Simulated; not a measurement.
# SiC₂ (triplet): inputs that go wrong at a displaced geometry (v1)

2 inputs are run for SiC₂ (triplet) as typed; the log has to tell whether the result can be used and what must change.

Computed with an electronic-structure code, Gaussian basis. Level: the settings change from run to run.

38 further runs of the same task are left out: 2 for a known fault of the program, 18 that didn't finish, 18 set aside as unsound or not needed.

**1. The system**

The geometry is a PBE0/def2-TZVP stationary point (not a proven minimum) with its atoms shifted at random (size 0.040 Å).

3 atoms, charge 0, spin multiplicity 3.

Atoms are counted from 1 here; the program's logs count them from 0.

Bond lengths: C1–Si2 1.775 Å, Si2–C3 1.736 Å. Angles: C1–Si2–C3 123.8°.

**2. Attempt 1**

Contents of in.yaml:

```yaml
crystal:
  periodic: [false, false, false]
  atoms:
    - {symbol: C, position_ang: [-0.010415, -0.457171, 1.557560]}
    - {symbol: Si, position_ang: [-0.011248, 0.380992, -0.007619]}
    - {symbol: C, position_ang: [0.036716, -0.433731, -1.539743]}
basis:
  gaussian: {orbitals: cc-pVDZ}
magnetization: {spin_polarized: false, initial_magnetization: 2}
correlation: {method: fic_mrcisd_q, electrons: outside_noble_gas}
accuracy: high
```

Run with:

```console
$ dft run in.yaml --threads 1 --pin off --events-out ev --progress --plain --max-ram 2393MiB
```

What it wrote:

```text
Error: this correlation method needs an active space: name one as the reference
```


**Diagnosis.** The run was refused. This method needs an active space and has none. Cure: add an active_space block.

**3. Attempt 2**

Contents of in.yaml:

```yaml
crystal:
  periodic: [false, false, false]
  atoms:
    - {symbol: C, position_ang: [-0.010415, -0.457171, 1.557560]}
    - {symbol: Si, position_ang: [-0.011248, 0.380992, -0.007619]}
    - {symbol: C, position_ang: [0.036716, -0.433731, -1.539743]}
basis:
  gaussian: {orbitals: 6-31G}
magnetization: {spin_polarized: false, initial_magnetization: 2}
correlation: {method: fic_mrcisd_q, electrons: outside_noble_gas, active_space: {window: {electrons: 4, orbitals: 4}, places: [1, 2]}}
```

The command is unchanged.

What it wrote:

```text
Error: invalid value for `correlation.active_space`: name one of window, places and ras
```


What is wrong: The run was refused. The active space is defined twice. Fix: keep one definition.

**4. How the runs ended**

| attempt | level | ended | cause | time |
| --- | --- | --- | --- | --- |
| 1 | 'fic_mrcisd_q'/cc-pVDZ | refused | this method needs an active space and has none | 0.03 s |
| 2 | MRCISD+Q(4,4)/6-31G | refused | the active space is defined twice | 0.03 s |

2 refused.
